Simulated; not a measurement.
C4H5F can be A, `C#CCCF`, or B, `FC1C=CC1`.

Gas-phase electronic energies from the program, PBE0-D4/def2-TZVP geometries. CCSD(T)/CBS is the MP2 limit (def2-TZVPP, def2-QZVPP) plus CCSD(T) − MP2 in def2-TZVPP, frozen cores. Functionals use def2-TZVPP. B3LYP here is the variant with VWN-RPA as its local correlation; programs differ in this. Each species was taken in one conformer, which may not be the lowest.

A:

```xyz
10

C    -2.128    0.280    0.808
C    -1.163    0.119    0.114
C     0.016   -0.085   -0.708
C     1.303   -0.166    0.091
F     1.577    1.048    0.682
H    -2.985    0.429    1.421
H    -0.089   -1.017   -1.276
H     0.104    0.723   -1.441
H     2.139   -0.414   -0.570
H     1.227   -0.918    0.881
```

B:

Z-matrix (Å, degrees):
```
C
C 1 1.501
F 1 1.379 2 116.8
C 1 1.551 2 87.0 3 117.1
H 1 1.094 2 115.3 3 -127.3
C 2 1.334 1 93.0 3 -121.6
H 2 1.083 1 132.4 3 62.1
H 4 1.092 1 112.0 2 -110.7
H 4 1.094 1 116.6 2 122.2
H 6 1.084 2 133.1 1 -172.9
```

(1) Which isomer does CCSD(T)/CBS put lower? Give the gap. (An estimate is asked.)

(2) Give E(B) − E(A) in kcal/mol with CCSD(T)/def2-TZVPP, PBE-D4, B2PLYP, B3LYP, PBE0-D4, HF/def2-TZVPP, LDA (SPW92). (Estimate.)

(3) Does the order hold for the free energy at 298.15 K (harmonic terms from PBE0-D4)? (Best estimate.)

Largest T1 diagnostic: 0.011.

Answers

(1) The program gave: B, by 6.0 kcal/mol.

(2) Computed: CCSD(T)/def2-TZVPP -5.9, PBE-D4 -10.1, B2PLYP -4.0, B3LYP -4.4, PBE0-D4 -11.1, HF/def2-TZVPP -2.2, LDA (SPW92) -14.4. None reverses the order clearly.

(3) Computed: Yes: G(B) − G(A) = -4.1 kcal/mol, for one conformer each.

Leaving LDA and LC-ωPBE aside and taking each functional with its dispersion term where it has one, the values, not all of them listed here, spread over 7.3 kcal/mol, from HSE06-D4 to BLYP-D4. LDA lies −4.6 kcal/mol from PBE without D4. From r2SCAN to r2SCAN0 (25 % exact exchange), in def2-TZVPP and without D4, E(B) − E(A) moves by −1.2 kcal/mol.

Wall-clock times of runs on species here (10 atoms): LC-wPBE/def2-TZVPP single point, 2.1 s on 4 threads; PBE0-D4/def2-TZVPP single point (2 runs), 2.1 to 3.7 s each on 2 to 4 threads; PBE-D4/def2-TZVPP single point (2 runs), 2.3 to 3.7 s each on 2 to 4 threads; MP2/def2-QZVPP single point (2 runs), 20 to 34 s each on 2 to 4 threads; PBE0-D4/def2-TZVP relaxation (2 runs), 22 to 47 s each on 2 to 4 threads; PBE0-D4/def2-TZVP vibrational analysis (2 runs), 1.8 to 3.6 min each on 2 to 4 threads. The processor wasn't recorded. The program was a development build.
